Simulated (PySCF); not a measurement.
ethanethiol (C2H6S), SMILES CCS. Atoms are numbered in the order given.

```xyz
9

C     -1.4424     0.7545    -0.3609
C     -0.4922    -0.4271    -0.4898
S      1.0222    -0.2517     0.4912
H     -2.3551     0.5787    -0.9380
H     -0.9769     1.6698    -0.7352
H     -1.7153     0.9187     0.6833
H     -0.9577    -1.3403    -0.1117
H     -0.2253    -0.6107    -1.5319
H      1.4828     0.8466    -0.1214
```
Charge 0, spin multiplicity 1.

The structure is a stationary point at ωB97X-D3(BJ)/def2-TZVP. Other conformers were not sampled.

The numbers are results of PBE/def2-TZVPD (PySCF), not measurements.

Mulliken values depend strongly on the basis, most of all with diffuse functions as here. ESP charges are fitted to the potential on shells at 1.4 to 2.0 van der Waals radii. Atomic charges (e):

```json
[
 {"atom": "C1", "meta-Löwdin": "-0.35", "Mulliken": "-0.68", "IAO": "-0.44", "ESP fit": "-0.35"},
 {"atom": "C2", "meta-Löwdin": "-0.26", "Mulliken": "-0.13", "IAO": "-0.34", "ESP fit": "0.09"},
 {"atom": "S3", "meta-Löwdin": "-0.10", "Mulliken": "-0.32", "IAO": "-0.08", "ESP fit": "-0.36"},
 {"atom": "H4", "meta-Löwdin": "0.12", "Mulliken": "0.20", "IAO": "0.15", "ESP fit": "0.09"},
 {"atom": "H5", "meta-Löwdin": "0.12", "Mulliken": "0.23", "IAO": "0.15", "ESP fit": "0.11"},
 {"atom": "H6", "meta-Löwdin": "0.12", "Mulliken": "0.21", "IAO": "0.15", "ESP fit": "0.10"},
 {"atom": "H7", "meta-Löwdin": "0.13", "Mulliken": "0.16", "IAO": "0.16", "ESP fit": "0.11"},
 {"atom": "H8", "meta-Löwdin": "0.12", "Mulliken": "0.21", "IAO": "0.15", "ESP fit": "0.02"},
 {"atom": "H9", "meta-Löwdin": "0.09", "Mulliken": "0.12", "IAO": "0.09", "ESP fit": "0.18"}
]
```
